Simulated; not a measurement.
A rate constant, worked out

An elementary step of BH$_{2}$SF, closed shell (BH₂SF ([F][BH][SH]) → BHS ([BH][S]) + HF; B–F, S–H broken or loosened, F–H formed or tightened). The start structure is the reactant molecule, and the electronic barrier above it is 2.312 eV by CCSD(T) at an estimated basis limit (MP2 extrapolated from triple and quadruple zeta, plus CCSD(T) − MP2 in triple zeta). Program: an electronic-structure code. Basis: def2-TZVPP and def2-QZVPP. Cores are frozen in the correlated methods. Extrapolation: Hartree–Fock as exp(−7.88 √X), correlation as X^−2.97. Harmonic wavenumbers at PBE0-D4/def2-TZVP, in cm⁻¹:

Start: 350, 445, 708, 848, 874, 1093, 1336, 2653, 2702.

Saddle: 527i, 456, 732, 736, 778, 907, 1119, 2294, 2776.

**Question.** Work out the transition-state-theory rate constant at 400 K from these numbers alone (harmonic vibrations; rotation, path degeneracy and anharmonicity left out), and the Wigner tunnelling factor. Use 1 cm⁻¹ = 1.2398 × 10⁻⁴ eV and k_B = 8.617 × 10⁻⁵ eV/K.

**Answer.** Zero-point energies, half the sums: start 11009/2 cm⁻¹ = 0.6825 eV; saddle, real modes only, 9798/2 cm⁻¹ = 0.6074 eV.
Barrier with zero-point energy: 2.312 + 0.6074 − 0.6825 = 2.2369 eV.
k_BT = 0.03447 eV, so the barrier is 64.90 k_BT.
Vibrational partition functions from the zero-point level, ln q = −Σ ln(1 − exp(−hν/k_BT)): start 0.762, saddle 0.484.
k = (k_BT/h) exp(ln q‡ − ln q) exp(−E0/k_BT), with log₁₀(k_BT/h in s⁻¹) = 12.92: log₁₀ k = 12.92 + (-0.278 − 64.90)/2.3026 = -15.39, so k ≈ 4 × 10^(-16) s⁻¹.
Wigner factor: 1 + (hν‡/k_BT)²/24 = 1 + (1.90)²/24 = 1.15. A change of 1 kcal/mol (0.043 eV) in the barrier would change k by a factor of 3.5 at this temperature.

No T1 diagnostic of these runs exceeds 0.017.

Labels in which every atom is bracketed show which atoms are joined, not bond orders.

For scale, one of the runs: CCSD(T)/def2-TZVPP, 132 basis functions, launched by `dft run in.yaml --threads 2 --pin off --events-out ev --progress --plain --max-ram 4352MiB`. Hardware: 2 CPU threads of an Arm Neoverse V1, shared host. Wall time 10 s; peak host memory 0.66 GiB.
